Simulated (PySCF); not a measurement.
Species: 1-pentyne, C5H8.
Numbering: `[CH:1]#[C:2][CH2:3][CH2:4][CH3:5]` (hydrogens: H6 on C1; H7, H8 on C3; H9, H10 on C4; H11, H12, H13 on C5)

Level: wB97X-D/pcSseg-2 in PySCF, non-relativistic, on one gas-phase PBE0-D3(BJ)/def2-TZVP geometry that isn't relaxed in the solvent. The solvent is an IEF-PCM continuum (cavity from Bondi-type radii × 1.2). The model holds no explicit solvent molecules, cavitation or dispersion.

Gas phase at wB97X-D/pcSseg-2: HOMO -9.55 eV, LUMO 2.25 eV, dipole 0.91 D.

Question: What does the continuum do to the energy, the frontier levels and the dipole at wB97X-D/pcSseg-2 in chloroform?

Answer: 
```
   solvent      ε  E(solvent) − E(gas) (kJ/mol)  polarisation term (kJ/mol)  distortion of the solute (kJ/mol)  HOMO (eV)  LUMO (eV)  dipole (D)
chloroform  4.711                        -10.09                      -10.92                               0.83      -9.66       2.40        1.12
```

Polarisation term: ½ Σ q·V over the induced surface charges. Distortion: the rise of the solute's own energy as its density leaves the gas-phase optimum.

Shape of the structure used: `[CH:1]#[C:2][CH2:3][CH2:4][CH3:5]`: C2–C3–C4–C5 180°.

wB97X-D is run here without its empirical dispersion term; that term would change no orbital, density or response property at a fixed geometry.

Of two timed runs behind this (wB97X-D/pcSseg-2 NMR shielding; inputs of 13 atoms), the shorter took 77 s of wall time and the longer 82 s, on 2 threads of Intel Xeon at 2.5 GHz. The hosts were shared with other jobs.
